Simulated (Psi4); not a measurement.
# TPSSh/cc-pVDZ run of C5H6 (pent-3-en-1-yne)

What is the vertical ionisation energy of C5H6 (pent-3-en-1-yne) at TPSSh/cc-pVDZ? 

The calculation is run with Psi4 1.11.

### Step 1. The system as given

C5H6 has 11 atoms, charge 0, and is taken as a singlet. As SMILES, `C#C/C=C/C`. The coordinates come from a PBE0-D4/def2-TZVP relaxation.

Bond lengths: C1–C2 1.204 Å, C2–C3 1.417 Å, C3–C4 1.335 Å, C4–C5 1.485 Å, C1–H6 1.064 Å, C3–H7 1.088 Å, C4–H8 1.087 Å, C5–H9 1.091 Å, C5–H10 1.095 Å, C5–H11 1.095 Å. Some angles: C1–C2–C3 178.4°, C2–C3–C4 124.1°, C3–C4–C5 124.4°, C2–C1–H6 179.5°, C2–C3–H7 116.4°, C4–C3–H7 119.5°, C3–C4–H8 118.4°, C5–C4–H8 117.2°, C4–C5–H9 111.7°, C4–C5–H10 110.9°.

### Step 2. The energy at TPSSh/cc-pVDZ

File c5h6.dat:

```
memory 1.6 GB

molecule geom {
  0 1
  C     -1.516600     1.700600     2.003600
  C     -0.739100     1.143700     1.272900
  C      0.204200     0.511000     0.426200
  C     -0.092900    -0.483100    -0.413900
  C      0.889700    -1.151100    -1.304600
  H     -2.210500     2.187700     2.646400
  H      1.227200     0.877200     0.483800
  H     -1.121000    -0.834000    -0.456000
  H      1.889700    -0.729500    -1.189400
  H      0.593600    -1.055200    -2.354300
  H      0.941200    -2.224300    -1.094000
  symmetry c1
  no_reorient
  no_com
}

set basis cc-pVDZ
set reference rks
set puream true
set e_convergence 1e-09
set d_convergence 1e-08
set scf_type pk
set dft_radial_points 99
set dft_spherical_points 590

E, wfn = energy('tpssh', return_wfn=True)
oeprop(wfn, 'QUADRUPOLE', 'WIBERG_LOWDIN_INDICES', 'LOWDIN_CHARGES')
```

Command:

```console
psi4 -n 1 c5h6.dat c5h6.out
```

c5h6.out:

```text
[...]
  Running in c1 symmetry.
[...]
  Nuclear repulsion =  138.745127842496515
[...]
  Multiplicity = 1
[...]
  Nalpha       = 18
  Nbeta        = 18
[...]
    Number of basis functions: 100
[...]
   @RKS iter   1:  -193.70638732954069   -3.66402e-01   7.82854e-03 DIIS/ADIIS
[...]
   @RKS iter  12:  -194.08055833393072   -5.11591e-12   5.71229e-09 DIIS
[...]
    Orbital Energies [Eh]
    ---------------------
    Doubly Occupied:
       1A    -10.139888     2A    -10.137165     3A    -10.130843
       4A    -10.120782     5A    -10.114964     6A     -0.796057
       7A     -0.732237     8A     -0.675382     9A     -0.568715
      10A     -0.512657    11A     -0.469302    12A     -0.423956
      13A     -0.404914    14A     -0.373350    15A     -0.348746
      16A     -0.312089    17A     -0.257641    18A     -0.221789
[...]
  @RKS Final Energy:  -194.08055833393072
   => Energetics <=
    Nuclear Repulsion Energy =            138.7451278424965153
    One-Electron Energy =                -533.9390877450250628
    Two-Electron Energy =                 227.6589520520056453
    DFT Exchange-Correlation Energy =     -26.5455504834078262
    Empirical Dispersion Energy =           0.0000000000000000
    VV10 Nonlocal Energy =                  0.0000000000000000
    Total Energy =                       -194.0805583339307248
[...]
 Multipole Moments:
 ------------------------------------------------------------------------------------
     Multipole            Electronic (a.u.)      Nuclear  (a.u.)        Total (a.u.)
 ------------------------------------------------------------------------------------
 L = 1.  Multiply by 2.5417464519 to convert [e a0] to [Debye]
 Dipole X            :         11.8739195          -11.7314198            0.1424997
 Dipole Y            :        -16.4153712           16.1543238           -0.2610474
 Dipole Z            :        -19.0686573           18.7870902           -0.2815671
 Magnitude           :                                                    0.4095509
 L = 2.  Multiply by 1.3450342976 to convert [e a0^2] to [Debye ang]
 Quadrupole XX       :       -144.2987845          123.5145142          -20.7842703
 Quadrupole XY       :        116.2097688         -116.8416262           -0.6318574
[...]
```

Run time: 77 s. Hardware: 1 thread of Intel Xeon Platinum 8375C at 2.90GHz (Ice Lake), shared host; peak memory 0.83 GiB.

### Step 3. The doublet cation: energy and forces at UTPSSh/cc-pVDZ

File job.inp:

```
memory 1600 mb

molecule mol {
  1 2
  C     -1.516600     1.700600     2.003600
  C     -0.739100     1.143700     1.272900
  C      0.204200     0.511000     0.426200
  C     -0.092900    -0.483100    -0.413900
  C      0.889700    -1.151100    -1.304600
  H     -2.210500     2.187700     2.646400
  H      1.227200     0.877200     0.483800
  H     -1.121000    -0.834000    -0.456000
  H      1.889700    -0.729500    -1.189400
  H      0.593600    -1.055200    -2.354300
  H      0.941200    -2.224300    -1.094000
  symmetry c1
}

set {
  reference uks
  puream true
  e_convergence 1e-09
  d_convergence 1e-08
  scf_type pk
  dft_radial_points 99
  dft_spherical_points 590
  maxiter 200
}

energy_value, wavefunction = gradient("tpssh/cc-pVDZ", return_wfn=True)
oeprop(wavefunction, "QUADRUPOLE", "LOWDIN_CHARGES", "MULLIKEN_CHARGES")
```

Command:

```console
psi4 job.inp job.out -n 1
```

job.out, cut to the lines that bear on the results:

```text
[...]
  Running in c1 symmetry.
[...]
  Nuclear repulsion =  138.745127842496515
[...]
  Multiplicity = 2
[...]
  Nalpha       = 18
  Nbeta        = 17
[...]
    Number of basis functions: 100
[...]
   @UKS iter   1:  -193.54541322327773   -2.05428e-01   6.14842e-03 DIIS/ADIIS
[...]
   @UKS iter  16:  -193.76306502123558   -1.90425e-12   8.48602e-09 DIIS
[...]
   @S^2 Observed:                7.606561590E-01
[...]
  @UKS Final Energy:  -193.76306502123558
   => Energetics <=
    Nuclear Repulsion Energy =            138.7451278424965153
    One-Electron Energy =                -525.5307695414974205
    Two-Electron Energy =                 219.2863180639576512
    DFT Exchange-Correlation Energy =     -26.2637413861923115
    Empirical Dispersion Energy =           0.0000000000000000
    VV10 Nonlocal Energy =                  0.0000000000000000
    Total Energy =                       -193.7630650212355761
[...]
  -Total Gradient:
     Atom            X                  Y                   Z
    ------   -----------------  -----------------  -----------------
       1        0.035244975284    -0.024895606716    -0.032792690977
       2       -0.057125083574     0.043117861627     0.055719703386
       3       -0.001216454953    -0.059716495987    -0.055045695982
       4        0.010925536911     0.055213940157     0.048224810336
       5       -0.002610114876    -0.015146093366    -0.013339870191
       6        0.007684776753    -0.005642430710    -0.007353209081
       7       -0.005388452318    -0.003420730403    -0.001689642561
       8        0.006560242063     0.002655827012     0.000645780029
       9       -0.004844052992    -0.001949619296    -0.000480361312
      10        0.006469500163     0.001256202110     0.006978858690
      11        0.004297452337     0.008529045237    -0.000865456987
[...]
```

Run time: 2.8 min. Hardware: 1 thread of Intel Xeon Platinum 8375C at 2.90GHz (Ice Lake), shared host; peak memory 0.83 GiB.

### Step 4. Summary of results

At TPSSh/cc-pVDZ:

```
                                          quantity          value
                        singlet C5H6: total energy  -194.08056 Eh
                       singlet C5H6: dipole moment         1.04 D
                         singlet C5H6: HOMO energy       -6.04 eV
                         singlet C5H6: LUMO energy       -0.86 eV
                       singlet C5H6: HOMO–LUMO gap        5.17 eV
                      doublet cation: total energy  -193.76307 Eh
doublet cation: HOMO energy (highest over α and β)      -13.15 eV
 doublet cation: LUMO energy (lowest over α and β)      -11.22 eV
                              doublet cation: ⟨S²⟩          0.761
          doublet cation: largest force on an atom     4.664 eV/Å
vertical ionisation energy (to the doublet cation)       8.639 eV
```

What this shows: Removing an electron at fixed nuclei costs 8.64 eV (834 kJ/mol). The negative HOMO energy of the first species, 6.04 eV, lies 2.60 eV below that difference.
